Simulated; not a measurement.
The input, for the program:

```yaml
crystal:
  periodic: [false, false, false]
  atoms:
    - {symbol: Br, position_ang: [0.000000, 0.000000, 0.000000]}
    - {symbol: Be, position_ang: [0.000000, 0.000000, 2.274000]}
basis:
  gaussian: {orbitals: cc-pVDZ}
total_charge: 1
magnetization: {spin_polarized: true, initial_magnetization: 0}
correlation: {method: ccsd_t, electrons: all, diis_vectors: 4}
output: {forces: true}
```

```sh
$ dft run in.yaml --threads 1 --pin off --events-out ev --progress --plain --max-ram 2393MiB
```

Output:

```
445 factors; integrals over basis functions are off by at most 8.3e-4 eV
mean field evaluation 1: about -70384.9192 eV, gradient 1.9e1 eV
mean field evaluation 2: about -70384.9302 eV, gradient 1.9e1 eV
mean field evaluation 4: about -70387.7470 eV, gradient 8.2e-1 eV
mean field evaluation 8: about -70387.7594 eV, gradient 7.1e-2 eV
mean field evaluation 16: about -70387.7137 eV, gradient 8.1e-1 eV
mean field evaluation 32: about -70387.0612 eV, gradient 2.2e0 eV
mean field evaluation 64: about -70387.7522 eV, gradient 3.9e-1 eV
mean field evaluation 96: about -70387.1211 eV, gradient 2.2e-1 eV
mean field evaluation 128: about -70387.1212 eV, gradient 5.0e-2 eV
mean field evaluation 160: about -70384.4565 eV, gradient 3.2e-2 eV
mean field evaluation 192: about -70383.9792 eV, gradient 1.7e0 eV
mean field evaluation 224: about -70383.4476 eV, gradient 2.4e-1 eV
mean field evaluation 256: about -70383.4454 eV, gradient 4.4e-2 eV
mean field evaluation 288: about -70387.1212 eV, gradient 4.4e-2 eV
mean field evaluation 320: about -70384.1505 eV, gradient 5.0e0 eV
mean field evaluation 352: about -70387.7595 eV, gradient 1.8e-3 eV
mean field evaluation 384: about -70387.1213 eV, gradient 7.9e-4 eV
mean field evaluation 416: about -70387.1212 eV, gradient 6.0e-2 eV
mean field evaluation 448: about -70385.7314 eV, gradient 3.4e0 eV
mean field -70387.75946473 eV, -2586.7024497918 hartree, gradient 8.4e-6 eV, S^2 0.000000; 13 other end points of the search recorded, 0 dependent functions left out
determinant -70387.75946473 eV, -2586.7024497918 hartree, with singles and doubles -70392.36533898 eV, -2586.8717125486 hartree
determinant -70387.12128066 eV, -2586.6789969598 hartree, with singles and doubles -70390.84911479 eV, -2586.8159923374 hartree
determinant -70384.45655588 eV, -2586.5810701306 hartree, with singles and doubles -70389.06577744 eV, -2586.7504558984 hartree
determinant -70387.75946473 eV, -2586.7024497918 hartree, with singles and doubles -70392.36946165 eV, -2586.8718640539 hartree
reference -70387.75946473 eV, -2586.7024497918 hartree; 19, 19 occupied and 22, 22 virtual orbitals, 445 factors
second order -4.30846766 eV of doubles, -0.00000000 eV of singles
cycle   1  -4.60992639 eV  change    7.1e-5 eV  update   7.7e-4
cycle   2  -4.60991342 eV  change    1.3e-5 eV  update   4.0e-4
cycle   3  -4.60977710 eV  change    1.4e-4 eV  update   2.7e-4
cycle   4  -4.60984550 eV  change   -6.8e-5 eV  update   7.0e-5
cycle   5  -4.60993079 eV  change   -8.5e-5 eV  update   3.4e-5
cycle   6  -4.60992966 eV  change    1.1e-6 eV  update   1.0e-5
cycle   7  -4.60992867 eV  change    9.9e-7 eV  update   5.8e-6
cycle   8  -4.60992441 eV  change    4.3e-6 eV  update   1.7e-6
cycle   9  -4.60992333 eV  change    1.1e-6 eV  update   8.1e-7
cycle  10  -4.60992317 eV  change    1.7e-7 eV  update   3.7e-7
perturbative correction -0.16058954 eV, -0.0059015567 hartree
the calculation of the forces begins
Total energy: -70392.52997743 eV, -2586.8777629001 hartree
Atom 0 at     0.000000     0.000000     0.000000 Å, force     0.000000    -0.000000     3.763187 eV/Å
Atom 1 at     0.000000     0.000000     2.274000 Å, force     0.000000    -0.000000    -3.763187 eV/Å
Dipole moment:    -0.000000    -0.000000     2.218210 e Å
```

Forces (eV/Å):
```
Br   0.000  0.000  3.763
Be   0.000  0.000 -3.763
```

Ran on 1 thread of AMD EPYC 7B13, shared host: 22 s wall, 0.24 GiB peak host memory.
